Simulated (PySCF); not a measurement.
# BClO (SMILES O=BCl): SVWN5/STO-3G

What is the vertical singlet–triplet gap of BClO at SVWN5/STO-3G? The job is set up through a Python script.

Program for the calculation: PySCF 2.14.0.

14 further runs of the same task are left out: 4 that didn't finish, 10 set aside as unsound or not needed.

### 1 Starting point

BClO: 3 atoms, total charge 0, spin state singlet. As SMILES, `O=BCl`. The shape is that of a GFN2-xTB optimisation.

Bond lengths: O1–B2 1.193 Å, B2–Cl3 1.639 Å. Angles: O1–B2–Cl3 179.9°.

### 2 The energy at SVWN5/STO-3G

job.py reads:

```python
from pyscf import gto, dft

mol = gto.M(
    atom='''
O        1.019560       0.606200       0.626990
B        0.113080       0.066620       0.069470
Cl      -1.132640      -0.672810      -0.696460
''',
    charge=0,
    verbose=3,
    basis='sto-3g',
    max_memory=1860,
)

calc0 = dft.RKS(mol)
calc0.xc = 'svwn'
calc0.grids.level = 5
calc0.conv_tol = 1e-10
calc0.kernel()
if not calc0.converged:
    calc0 = calc0.newton().run(calc0.mo_coeff, calc0.mo_occ)

e_tot = calc0.e_tot
print(f'total energy: {e_tot:.8f} hartree')
```

Command:

```
$ OMP_NUM_THREADS=1 python job.py
```

The log of the run:

```text
converged SCF energy = -551.643722150139
total energy: -551.64372215 hartree
```

Wall time 1.7 s (1 thread of Arm Neoverse V1, shared host); peak memory 0.13 GiB.

### 3 The triplet

input.py reads:

```python
from pyscf import gto, dft

molecule = gto.M(
    atom='O 1.019560 0.606200 0.626990; B 0.113080 0.066620 0.069470; Cl -1.132640 -0.672810 -0.696460',
    spin=2,
    basis='sto-3g',
    max_memory=1860,
    verbose=4,
)

ks = dft.UKS(molecule)
ks.xc = 'svwn'
ks.grids.level = 5
ks.conv_tol = 1e-10
ks.kernel()
if not ks.converged:
    ks = ks.newton().run(ks.mo_coeff, ks.mo_occ)

e_final = ks.e_tot
print('E = %.10f Eh' % e_final)
```

Command:

```
$ OMP_NUM_THREADS=1 python input.py
```

The log of the run:

```text
PySCF version 2.14.0

[INPUT] num. atoms = 3
[INPUT] num. electrons = 30
[INPUT] charge = 0
[INPUT] spin (= nelec alpha-beta = 2S) = 2
[INPUT] symmetry False subgroup None
[INPUT] Mole.unit = angstrom
[INPUT] Symbol           X                Y                Z      unit          X                Y                Z       unit  Magmom
[INPUT]  1 O      1.019560000000   0.606200000000   0.626990000000 AA    1.926689167562   1.145551976711   1.184839382841 Bohr   0.0
[INPUT]  2 B      0.113080000000   0.066620000000   0.069470000000 AA    0.213690230166   0.125893554419   0.131279273874 Bohr   0.0
[INPUT]  3 Cl    -1.132640000000  -0.672810000000  -0.696460000000 AA   -2.140379397727  -1.271426633869  -1.316118656715 Bohr   0.0

nuclear repulsion = 70.6031021765182
number of shells = 11
number of NR pGTOs = 57
number of NR cGTOs = 19
basis = sto-3g
ecp = {}

[... 34 lines left out ...]
[... the frontier-level lines of each cycle are left out ...]
[... 1 line left out ...]
[... 1 line left out ...]
[... 5 lines left out ...]
[... 5 lines left out ...]
[... 5 lines left out ...]
[... 5 lines left out ...]
[... 5 lines left out ...]
[... 1 line left out ...]
cycle= 6 E= -551.334170261533  delta_E= -0.00658  |g|= 0.00171  |ddm|= 0.564


cycle= 7 E= -551.334167813841  delta_E= 2.45e-06  |g|= 0.00167  |ddm|= 0.0182


cycle= 8 E= -551.33417214113  delta_E= -4.33e-06  |g|= 0.000394  |ddm|= 0.0199


cycle= 9 E= -551.334173266913  delta_E= -1.13e-06  |g|= 6.11e-05  |ddm|= 0.00861


cycle= 10 E= -551.334173278494  delta_E= -1.16e-08  |g|= 4.35e-06  |ddm|= 0.000636


cycle= 11 E= -551.334173278557  delta_E= -6.31e-11  |g|= 1.26e-06  |ddm|= 5.43e-05


Extra cycle  E= -551.334173278551  delta_E= 5.91e-12  |g|= 2.52e-06  |ddm|= 2.73e-05
converged SCF energy = -551.334173278551  <S^2> = 2.0012929  2S+1 = 3.0008618
E = -551.3341732786 Eh
```

Run time: 2.4 s. Hardware: 1 thread of Arm Neoverse V1, shared host; peak memory 0.14 GiB.

### 4 Summary of results

At SVWN5/STO-3G:

| quantity | value |
| --- | --- |
| singlet: total energy | -551.64372 Eh |
| singlet: dipole moment | 0.41 D |
| singlet: HOMO energy | -6.25 eV |
| singlet: LUMO energy | 2.78 eV |
| singlet: HOMO–LUMO gap | 9.03 eV |
| triplet: total energy | -551.33417 Eh |
| triplet: dipole moment | 0.06 D |
| triplet: ⟨S²⟩ | 2.001 |
| vertical energy of the triplet above the singlet | 8.423 eV |

**Reading.** At this shape the triplet lies 8.42 eV (194 kcal/mol) above the singlet. In a minimal basis such a difference can be off by several eV, whatever the method. Mulliken charges (singlet) run from -0.17 on O1 to +0.26 on B2. Mulliken charges (triplet) run from -0.07 on O1 to +0.10 on B2; they depend strongly on the basis.
